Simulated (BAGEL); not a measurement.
**C3H4ClF (SMILES C/C=C(\F)Cl): HF/6-31G(d) (density fitting with qzvpp-jkfit, spherical functions)**

Aim: the energy change on altering one bond length of C3H4ClF at HF/6-31G* (density fitting with qzvpp-jkfit, spherical functions), from 2 runs. 

The results are computed with BAGEL 1.2.2.

### 1 Starting point

The species is C3H4ClF (9 atoms), meant as a singlet with charge 0. As SMILES, `C/C=C(\F)Cl`. Geometry: relaxed at GFN2-xTB.

Bond lengths: C1–C2 1.497 Å, C2–C3 1.322 Å, C3–F4 1.342 Å, C3–Cl5 1.719 Å, C1–H6 1.085 Å, C1–H7 1.089 Å, C1–H8 1.089 Å, C2–H9 1.077 Å. Some angles: C1–C2–C3 123.0°, C2–C3–F4 122.1°, C2–C3–Cl5 125.6°, F4–C3–Cl5 112.3°, C1–C2–H9 118.9°, C3–C2–H9 118.1°, C2–C1–H6 110.4°, C2–C1–H7 110.6°, C2–C1–H8 110.5°, H6–C1–H7 109.0°.

### 2 The energy at HF/6-31G(d) (density fitting with qzvpp-jkfit, spherical functions)

Contents of calc.json:

```json
{ "bagel": [

{
  "title": "molecule",
  "basis": "6-31gs.json",
  "df_basis": "qzvpp-jkfit",
  "angstrom": true,
  "geometry": [
    { "atom": "C", "xyz": [   -0.378600,   -1.137660,    0.096920 ] },
    { "atom": "C", "xyz": [   -0.214320,    0.320190,    0.393790 ] },
    { "atom": "C", "xyz": [    0.551400,    1.119930,   -0.328600 ] },
    { "atom": "F", "xyz": [    1.244240,    0.676980,   -1.389110 ] },
    { "atom": "Cl", "xyz": [    0.788830,    2.799320,   -0.050830 ] },
    { "atom": "H", "xyz": [   -1.026970,   -1.602160,    0.832240 ] },
    { "atom": "H", "xyz": [    0.586730,   -1.641030,    0.107100 ] },
    { "atom": "H", "xyz": [   -0.809360,   -1.279000,   -0.893070 ] },
    { "atom": "H", "xyz": [   -0.741940,    0.743440,    1.231570 ] }
  ]
},
{
  "title": "hf"
},
{
  "title": "print",
  "file": "orbitals.molden",
  "orbitals": true
}

]}
```

The basis set 6-31G* is read from a file made from the Basis Set Exchange's data (not shown).

Started as:

```
$ BAGEL_NUM_THREADS=1 BAGEL calc.json > calc.out
```

Output:

```text
* using 1 threads per process

  ===============================================================
  ===============================================================

  *** Geometry ***

  { "atom" : "C", "xyz" : [     -0.715450,     -2.149866,      0.183152 ] },
  { "atom" : "C", "xyz" : [     -0.405006,      0.605071,      0.744155 ] },
  { "atom" : "C", "xyz" : [      1.041995,      2.116361,     -0.620964 ] },
  { "atom" : "F", "xyz" : [      2.351273,      1.279307,     -2.625037 ] },
  { "atom" : "Cl", "xyz" : [      1.490673,      5.289948,     -0.096055 ] },
  { "atom" : "H", "xyz" : [     -1.940692,     -3.027644,      1.572706 ] },
  { "atom" : "H", "xyz" : [      1.108759,     -3.101097,      0.202390 ] },
  { "atom" : "H", "xyz" : [     -1.529469,     -2.416960,     -1.687658 ] },
  { "atom" : "H", "xyz" : [     -1.402063,      1.404898,      2.327330 ] },

  Number of auxiliary basis functions:      502

  Since a DF basis is specified, we compute 2- and 3-index integrals:
    o Being stored without compression. Storage requirement is 0.027 GB

  Number of basis functions:       82
  Number of electrons      :       48

    * METHOD: MOLECULE                             0.23

  *** RHF ***

  === Nuclear Repulsion ===
   213.4555838081

      * DIIS with orbital gradients will be used.

  === RHF iteration (6-31gs.json) ===
      0       -674.66271796          0.01672680           0.06
      1       -674.76931127          0.01005906           0.06
      2       -674.80985396          0.00173828           0.06
      3       -674.81213789          0.00040008           0.06
      4       -674.81226855          0.00013408           0.06
      5       -674.81229546          0.00004746           0.06
      6       -674.81229841          0.00001374           0.06
      7       -674.81229862          0.00000633           0.06
      8       -674.81229866          0.00000175           0.06
      9       -674.81229867          0.00000079           0.07
     10       -674.81229867          0.00000026           0.06
     11       -674.81229867          0.00000009           0.06
     12       -674.81229867          0.00000003           0.06
     13       -674.81229867          0.00000001           0.06
     14       -674.81229867          0.00000000           0.06
    * SCF iteration converged.

    * Permanent dipole moment:
           (    0.457563,     0.472213,    -0.431915) a.u.

    * METHOD: HF                                   1.04

    * METHOD: PRINT                                0.01

  ===============================================================
```

Wall time 1.5 s (1 thread of Arm Neoverse V2, shared host); peak memory 0.12 GiB.

### 3 The distorted shape, same level

Contents of job.json:

```json
{ "bagel" : [

{
  "title" : "molecule",
  "basis" : "6-31gs.json",
  "df_basis" : "qzvpp-jkfit",
  "angstrom" : true,
  "geometry" : [
    { "atom" : "C", "xyz" : [    0.138317,   -0.968050,    1.284920 ] },
    { "atom" : "C", "xyz" : [    0.302597,    0.489800,    1.581790 ] },
    { "atom" : "C", "xyz" : [    1.068317,    1.289540,    0.859400 ] },
    { "atom" : "F", "xyz" : [    1.761157,    0.846590,   -0.201110 ] },
    { "atom" : "Cl", "xyz" : [    1.305747,    2.968930,    1.137170 ] },
    { "atom" : "H", "xyz" : [   -0.510053,   -1.432550,    2.020240 ] },
    { "atom" : "H", "xyz" : [    1.103647,   -1.471420,    1.295100 ] },
    { "atom" : "H", "xyz" : [   -0.809360,   -1.279000,   -0.893070 ] },
    { "atom" : "H", "xyz" : [   -0.225023,    0.913050,    2.419570 ] }
  ]
},
{ "title" : "hf" },
{ "title" : "print", "file" : "orbitals.molden", "orbitals" : true }

]}
```

The basis set 6-31G* is read from a file made from the Basis Set Exchange's data (not shown).

Started as:

```
$ BAGEL_NUM_THREADS=1 BAGEL job.json > job.out
```

Output:

```text
* using 1 threads per process

  ===============================================================
  ===============================================================

  *** Geometry ***

  { "atom" : "C", "xyz" : [      0.261381,     -1.829349,      2.428147 ] },
  { "atom" : "C", "xyz" : [      0.571825,      0.925588,      2.989150 ] },
  { "atom" : "C", "xyz" : [      2.018827,      2.436877,      1.624031 ] },
  { "atom" : "F", "xyz" : [      3.328104,      1.599823,     -0.380043 ] },
  { "atom" : "Cl", "xyz" : [      2.467504,      5.610465,      2.148940 ] },
  { "atom" : "H", "xyz" : [     -0.963860,     -2.707127,      3.817700 ] },
  { "atom" : "H", "xyz" : [      2.085591,     -2.780581,      2.447384 ] },
  { "atom" : "H", "xyz" : [     -1.529469,     -2.416960,     -1.687658 ] },
  { "atom" : "H", "xyz" : [     -0.425232,      1.725414,      4.572325 ] },

  Number of auxiliary basis functions:      502

  Since a DF basis is specified, we compute 2- and 3-index integrals:
    o Being stored without compression. Storage requirement is 0.027 GB

  Number of basis functions:       82
  Number of electrons      :       48

    * METHOD: MOLECULE                             0.23

  *** RHF ***

  === Nuclear Repulsion ===
   210.2888518405

      * DIIS with orbital gradients will be used.

  === RHF iteration (6-31gs.json) ===
      0       -674.44669346          0.01680129           0.06
      1       -674.55483818          0.01105136           0.06
      2       -674.60492921          0.00182967           0.06
      3       -674.60805736          0.00052339           0.06
      4       -674.60827399          0.00018529           0.06
      5       -674.60832716          0.00008152           0.06
      6       -674.60833442          0.00002897           0.06
      7       -674.60833527          0.00000897           0.06
      8       -674.60833537          0.00000419           0.07
      9       -674.60833538          0.00000188           0.06
     10       -674.60833538          0.00000067           0.06
     11       -674.60833538          0.00000028           0.06
     12       -674.60833538          0.00000014           0.06
     13       -674.60833538          0.00000006           0.06
     14       -674.60833538          0.00000002           0.06
     15       -674.60833538          0.00000001           0.06
     16       -674.60833538          0.00000000           0.06
    * SCF iteration converged.

    * Permanent dipole moment:
           (   -0.041051,    -0.020614,    -1.149264) a.u.

    * METHOD: HF                                   1.20

    * METHOD: PRINT                                0.01

  ===============================================================
```

Wall time 1.7 s (1 thread of Arm Neoverse V2, shared host); peak memory 0.12 GiB.

### 4 What came out

Level: HF/6-31G* (density fitting with qzvpp-jkfit, spherical functions).

| quantity | value |
| --- | --- |
| first shape: total energy | -674.81230 Eh |
| first shape: dipole moment | 2.00 D |
| first shape: HOMO energy | -9.80 eV |
| first shape: LUMO energy | 4.50 eV |
| first shape: HOMO–LUMO gap | 14.30 eV |
| distorted shape: total energy | -674.60834 Eh |
| distorted shape: dipole moment | 2.92 D |
| distorted shape: HOMO energy | -8.40 eV |
| distorted shape: LUMO energy | 0.35 eV |
| distorted shape: HOMO–LUMO gap | 8.74 eV |
| energy change with the C1–H8 bond stretched from 1.089 to 2.396 Å | 5.550 eV |

What this shows: One bond (distorted shape) is far stretched, which a spin-restricted single reference describes badly; a broken-symmetry solution may lie lower. With the C1–H8 bond stretched from 1.089 to 2.396 Å the energy rises by 5.55 eV (536 kJ/mol). The first shape isn't relaxed at this level, so the change isn't measured from a minimum. A restricted reference can't describe the breaking bond well at this length.
